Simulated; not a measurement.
Input (B2PLYP/def2-TZVPD):

Input:
```yaml
crystal:
  periodic: [false, false, false]
  atoms:
    - {symbol: N, position_ang: [-0.00000000, -0.00000000, -0.56338698]}
    - {symbol: O, position_ang: [0.00000000, 0.00000000, 0.49296360]}
basis:
  gaussian:
    orbitals: def2-TZVPD
hamiltonian:
  xc: {name: B2PLYP}
total_charge: 1
magnetization: {spin_polarized: false}
correlation: {electrons: outside_noble_gas}
```

Output:

```
Functional definition: B2PLYP
integrals: 0.02 GiB planned
494 factors; integrals over basis functions are off by at most 1.0e-3 eV
mean field: 0.15 GiB planned
mean field evaluation 1: about -3517.8677 eV, gradient 4.7e1 eV
mean field evaluation 2: about -3517.8698 eV, gradient 4.7e1 eV
mean field evaluation 4: about -3520.7049 eV, gradient 8.8e0 eV
mean field evaluation 8: about -3520.8313 eV, gradient 8.1e-3 eV
mean field -3520.83128580 eV, -129.3881632480 hartree, gradient 4.3e-6 eV, S^2 0.000000; 0 other end points of the search recorded, 0 dependent functions left out
2 core orbitals not correlated
reference -3520.83136331 eV, -129.3881660963 hartree; 5, 5 occupied and 70, 70 virtual orbitals, 494 factors
second order -13.61197209 eV of doubles, -0.00000000 eV of singles
Total energy: -3524.50659577 eV, -129.5232283982 hartree
```
